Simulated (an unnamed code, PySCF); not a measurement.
Gas-phase reaction (SMILES): ClC(Cl)=C(Cl)Cl + 4 C (CH4) -> C=C (C2H4) [ethene] + 4 CCl (CH3Cl) [chloromethane]; bond separation energy.

Each molecule is optimised on its own at B3LYP-D3(BJ)/def2-TZVP (unnamed code). Cores are frozen in the correlated levels unless marked. No spin-orbit coupling. No relativistic terms. CBS marks a two-point X^-3 extrapolation of the correlation energy; Hartree-Fock from the larger set. The bracket is a focal-point correction in the basis named. Unstable Hartree-Fock reference: ClC(Cl)=C(Cl)Cl. Thermal terms are rigid-rotor harmonic-oscillator values from B3LYP-D3(BJ) frequencies (PySCF) at 298.15 K and 1 atm. 1 Eh = 627.5095 kcal/mol.

| species | E, RI-MP2/CBS(cc-pV(T+d)Z,cc-pV(Q+d)Z)+[CCSD(T)-MP2]/cc-pV(T+d)Z (unnamed code) (Eh) | E, r2SCAN-D4/def2-TZVPD (unnamed code + dftd4) (Eh) | H - E (Eh) | G - E (Eh) |
|---|---|---|---|---|
| ClC(Cl)=C(Cl)Cl | -1915.15649 | -1916.90090 | 0.02274 | -0.01602 |
| C (CH4) | -40.46125 | -40.49957 | 0.04840 | 0.02728 |
| C=C (C2H4) | -78.47961 | -78.56153 | 0.05494 | 0.03009 |
| CCl (CH3Cl) | -499.62820 | -500.08003 | 0.04161 | 0.01500 |

### Question
Work out ΔE and ΔH, ΔG, ΔS and the equilibrium constant at 298.15 K at the first level, then ΔH at the second.

### Answer

1. ΔE = [(-78.47961) + 4×(-499.62820)] - [(-1915.15649) + 4×(-40.46125)] = 0.00908 Eh = 5.7 kcal/mol at RI-MP2/CBS(cc-pV(T+d)Z,cc-pV(Q+d)Z)+[CCSD(T)-MP2]/cc-pV(T+d)Z.
2. The terms H - E add up to 0.00504 Eh, so ΔH = (0.00908 + (0.00504))×627.5095 = 8.9 kcal/mol.
3. The terms G - E add up to -0.00301 Eh, so ΔG = 3.8 kcal/mol, and ΔS = (0.00504 - (-0.00301))×627509.5/298.15 = 16.9 cal/(mol K).
4. log10 K = -ΔG/(RT ln 10) = -2.8, with RT ln 10 = 1.3642 kcal/mol.
5. With ΔH and ΔS taken as constant, ΔG changes sign near ΔH/ΔS = 530 K, a rough figure that leaves out heat capacities.
6. At r2SCAN-D4/def2-TZVPD the same steps give ΔE = 11.0 and ΔH = 14.2 kcal/mol, a shift of +5.3 from the first level.
7. Tabulated enthalpies of formation (ClC(Cl)=C(Cl)Cl -3.0 kcal/mol, G2/97 table; C (CH4) -17.8 kcal/mol, ATcT 1.112; C=C (C2H4) 12.6 kcal/mol, ATcT 1.112; CCl (CH3Cl) -19.7 kcal/mol, ATcT 1.112) give ΔH = 8.0, so the errors are +0.9 and +6.2 kcal/mol; the tables hold anharmonic motion, scalar relativity, which both levels lack, and core correlation, which the frozen-core level lacks. G2/97 and CRC values are older and not checked against later work.
